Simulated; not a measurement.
Born–Oppenheimer molecular dynamics of BFH3N (6 atoms, charge 0, multiplicity 1). It starts from a relaxed structure.

All numbers below come from RKS LDA/cc-pVDZ.

```
ensemble        : NVT, Langevin thermostat
time step       : 0.5 fs
steps asked     : 500
set temperature : 300 K
friction        : 0.005 /fs
seed            : 342077
```

Frames 2.5 fs apart, positions in Å.

Velocities at 220.0 fs (Å/ps):

```
B -1.38 4.87 3.80
F 1.84 2.37 2.44
N -5.26 -3.05 -3.64
H -5.01 12.40 -14.54
H -10.31 4.63 20.65
H -4.96 3.79 -10.74
```

```xyz
6
Properties=species:S:1:pos:R:3 time_fs=220.0 energy_less_start_eV=0.092 T=169
B -0.098 0.553 0.045
F -0.128 -0.068 1.205
N -0.092 -0.222 -1.110
H -0.275 -1.207 -1.168
H 0.127 0.141 -2.026
H 0.042 1.760 -0.033
6
Properties=species:S:1:pos:R:3 time_fs=222.5 energy_less_start_eV=0.099 T=188
B -0.099 0.566 0.050
F -0.125 -0.063 1.213
N -0.108 -0.227 -1.119
H -0.293 -1.216 -1.191
H 0.109 0.179 -2.004
H 0.022 1.776 -0.056
6
Properties=species:S:1:pos:R:3 time_fs=225.0 energy_less_start_eV=0.114 T=181
B -0.098 0.575 0.045
F -0.122 -0.060 1.224
N -0.126 -0.230 -1.123
H -0.309 -1.262 -1.195
H 0.095 0.249 -2.029
H -0.006 1.791 -0.073
6
Properties=species:S:1:pos:R:3 time_fs=227.5 energy_less_start_eV=0.113 T=182
B -0.097 0.577 0.033
F -0.118 -0.057 1.236
N -0.148 -0.232 -1.126
H -0.304 -1.256 -1.190
H 0.060 0.286 -2.018
H -0.031 1.791 -0.083
6
Properties=species:S:1:pos:R:3 time_fs=230.0 energy_less_start_eV=0.109 T=190
B -0.098 0.573 0.021
F -0.116 -0.050 1.245
N -0.167 -0.229 -1.127
H -0.281 -1.224 -1.178
H -0.006 0.279 -1.967
H -0.054 1.789 -0.080
6
Properties=species:S:1:pos:R:3 time_fs=232.5 energy_less_start_eV=0.066 T=232
B -0.102 0.563 0.015
F -0.114 -0.042 1.252
N -0.183 -0.220 -1.121
H -0.261 -1.232 -1.160
H -0.073 0.269 -1.988
H -0.079 1.780 -0.060
6
Properties=species:S:1:pos:R:3 time_fs=235.0 energy_less_start_eV=0.072 T=202
B -0.109 0.550 0.016
F -0.113 -0.032 1.255
N -0.197 -0.211 -1.114
H -0.244 -1.249 -1.141
H -0.143 0.264 -2.060
H -0.100 1.769 -0.038
6
Properties=species:S:1:pos:R:3 time_fs=237.5 energy_less_start_eV=0.037 T=250
B -0.119 0.540 0.026
F -0.111 -0.021 1.253
N -0.211 -0.204 -1.117
H -0.226 -1.237 -1.123
H -0.216 0.222 -2.064
H -0.119 1.750 -0.018
6
Properties=species:S:1:pos:R:3 time_fs=240.0 energy_less_start_eV=0.077 T=207
B -0.133 0.532 0.044
F -0.108 -0.011 1.250
N -0.226 -0.201 -1.125
H -0.206 -1.212 -1.106
H -0.289 0.169 -2.039
H -0.133 1.742 0.007
6
Properties=species:S:1:pos:R:3 time_fs=242.5 energy_less_start_eV=0.088 T=205
B -0.147 0.532 0.058
F -0.104 -0.005 1.248
N -0.241 -0.203 -1.128
H -0.196 -1.218 -1.098
H -0.363 0.153 -2.075
H -0.150 1.757 0.031
6
Properties=species:S:1:pos:R:3 time_fs=245.0 energy_less_start_eV=0.125 T=146
B -0.162 0.540 0.062
F -0.097 -0.003 1.251
N -0.255 -0.206 -1.130
H -0.187 -1.245 -1.098
H -0.427 0.154 -2.110
H -0.170 1.770 0.038
6
Properties=species:S:1:pos:R:3 time_fs=247.5 energy_less_start_eV=0.060 T=238
B -0.180 0.553 0.054
F -0.087 -0.003 1.258
N -0.270 -0.211 -1.133
H -0.181 -1.231 -1.092
H -0.470 0.156 -2.061
H -0.189 1.780 0.033
```

Of the whole run (250 fs, mean temperature of the second half 240 K): The mean temperature of the second half is 20 % below the set value. A run of 0.25 ps of so small a system gives no equilibrium averages.

The run took 5.4 min on 1 thread of Arm Neoverse V1, on a shared host, peak memory 0.091 GiB.
